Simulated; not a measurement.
**C2H7B (SMILES BCC) at PBE/cc-pVDZ**

What is the vertical singlet–triplet gap of C2H7B at PBE/cc-pVDZ? 

Program for the calculation: unnamed code.

47 further runs of the same task are left out: 47 set aside as unsound or not needed. Runs told in other sessions of the task aren't counted.

### 1 The system as given

The species is C2H7B (10 atoms), meant as a singlet with charge 0. As SMILES, `BCC`. The coordinates come from a PBE0-D4/def2-TZVP relaxation.

Bond lengths: B1–C2 1.551 Å, C2–C3 1.522 Å, B1–H4 1.200 Å, B1–H5 1.199 Å, C2–H6 1.102 Å, C2–H7 1.102 Å, C3–H8 1.093 Å, C3–H9 1.093 Å, C3–H10 1.093 Å. Some angles: B1–C2–C3 118.3°, B1–C2–H6 106.6°, B1–C2–H7 106.4°, C3–C2–H6 111.1°, C3–C2–H7 111.1°, C2–B1–H4 122.2°, C2–B1–H5 119.5°, C2–C3–H8 112.2°, C2–C3–H9 111.1°, C2–C3–H10 111.1°.

### 2 A single-point energy at PBE/cc-pVDZ

File run.yaml:

```yaml
crystal:
  periodic: [false, false, false]
  atoms:
    - {symbol: B, position_ang: [-0.923200, 0.854800, -0.729500]}
    - {symbol: C, position_ang: [0.421700, 0.293700, -0.199000]}
    - {symbol: C, position_ang: [0.384700, -0.913600, 0.727600]}
    - {symbol: H, position_ang: [-1.979600, 0.366600, -0.436300]}
    - {symbol: H, position_ang: [-0.919600, 1.807100, -1.458300]}
    - {symbol: H, position_ang: [0.950700, 1.138100, 0.271400]}
    - {symbol: H, position_ang: [1.046800, 0.094100, -1.084500]}
    - {symbol: H, position_ang: [1.384300, -1.226700, 1.039300]}
    - {symbol: H, position_ang: [-0.190300, -0.697600, 1.631400]}
    - {symbol: H, position_ang: [-0.092300, -1.767800, 0.240900]}
basis:
  gaussian:
    orbitals: cc-pVDZ
hamiltonian:
  xc: {name: PBE}
accuracy: high
output:
  orbitals: {seedname: orbitals}
```

Launch:

```bash
$ dft run run.yaml --threads 1 --pin off --max-ram 2610MiB --events-out events.jsonl --progress --plain --runs-dir runs
```

The program printed:

```text
Warning: RAYON_NUM_THREADS=1 ignored (pool sized by the plan → 1); use --threads N
Functional definition: PBE
  name "PBE"
  parameter kappa = 0.804
  parameter beta = 0.06672455060314922
  exchange = pbe_x(kappa = kappa, mu = beta*pi^2/3)
  correlation = pbe_c(beta = beta)
1881 factors; integrals over basis functions are off by at most 3.1e-9 eV
mean field evaluation 1: about -2850.5410 eV, gradient 5.7e1 eV
mean field evaluation 2: about -2839.2649 eV, gradient 8.4e1 eV
mean field evaluation 4: about -2859.2004 eV, gradient 2.3e0 eV
mean field evaluation 8: about -2859.2162 eV, gradient 6.3e-2 eV
mean field evaluation 16: about -2859.2162 eV, gradient 1.3e-6 eV
mean field -2859.21616624 eV, -105.0742560630 hartree, gradient 1.5e-8 eV, S^2 0.000000; 0 other end points of the search recorded, 0 dependent functions left out
reference -2859.21616968 eV, -105.0742561894 hartree; 12, 12 occupied and 65, 65 virtual orbitals, 1881 factors
Total energy: -2859.21616968 eV, -105.0742561894 hartree
```

It took 4.5 s on 1 thread of Arm Neoverse V1, shared host; peak memory 0.2 GiB.

### 3 The triplet, same level

File molecule.yaml:

```yaml
basis:
  gaussian: {orbitals: cc-pVDZ}
crystal:
  periodic: [false, false, false]
  atoms:
    - {symbol: B, position_ang: [-0.923200, 0.854800, -0.729500]}
    - {symbol: C, position_ang: [0.421700, 0.293700, -0.199000]}
    - {symbol: C, position_ang: [0.384700, -0.913600, 0.727600]}
    - {symbol: H, position_ang: [-1.979600, 0.366600, -0.436300]}
    - {symbol: H, position_ang: [-0.919600, 1.807100, -1.458300]}
    - {symbol: H, position_ang: [0.950700, 1.138100, 0.271400]}
    - {symbol: H, position_ang: [1.046800, 0.094100, -1.084500]}
    - {symbol: H, position_ang: [1.384300, -1.226700, 1.039300]}
    - {symbol: H, position_ang: [-0.190300, -0.697600, 1.631400]}
    - {symbol: H, position_ang: [-0.092300, -1.767800, 0.240900]}
magnetization: {spin_polarized: true, initial_magnetization: 2}
hamiltonian: {xc: {name: PBE}}
accuracy: high
output: {orbitals: {seedname: orbitals}}
```

Launch:

```bash
$ dft run molecule.yaml --threads 1 --pin off --max-ram 2610MiB --events-out events.jsonl --progress --plain --runs-dir runs
```

The program printed:

```text
Warning: RAYON_NUM_THREADS=1 ignored (pool sized by the plan → 1); use --threads N
Functional definition: PBE
  name "PBE"
  parameter kappa = 0.804
  parameter beta = 0.06672455060314922
  exchange = pbe_x(kappa = kappa, mu = beta*pi^2/3)
  correlation = pbe_c(beta = beta)
1881 factors; integrals over basis functions are off by at most 3.1e-9 eV
mean field evaluation 1: about -2845.1782 eV, gradient 4.1e1 eV
mean field evaluation 2: about -2823.3694 eV, gradient 7.1e1 eV
mean field evaluation 4: about -2852.7691 eV, gradient 1.4e1 eV
mean field evaluation 8: about -2854.0839 eV, gradient 6.0e0 eV
mean field evaluation 16: about -2854.4502 eV, gradient 4.6e-2 eV
mean field evaluation 32: about -2853.8949 eV, gradient 7.0e0 eV
mean field -2854.45017810 eV, -104.8991092293 hartree, gradient 3.5e-8 eV, S^2 2.002969; 4 other end points of the search recorded, 0 dependent functions left out
reference -2854.45018171 eV, -104.8991093621 hartree; 13, 11 occupied and 64, 66 virtual orbitals, 1881 factors
Total energy: -2854.45018171 eV, -104.8991093621 hartree
```

It took 16 s on 1 thread of Arm Neoverse V1, shared host; peak memory 0.26 GiB.

### 4 What came out

Level: PBE/cc-pVDZ.

| quantity | value |
| --- | --- |
| singlet: total energy | -105.07426 Eh |
| singlet: HOMO energy | -7.30 eV |
| singlet: LUMO energy | -2.17 eV |
| singlet: HOMO–LUMO gap | 5.13 eV |
| triplet: total energy | -104.89911 Eh |
| triplet: HOMO energy (highest over α and β) | -2.74 eV |
| triplet: ⟨S²⟩ | 2.003 |
| vertical energy of the triplet above the singlet | 4.766 eV |

At this shape the triplet lies 4.77 eV (460 kJ/mol) above the singlet.
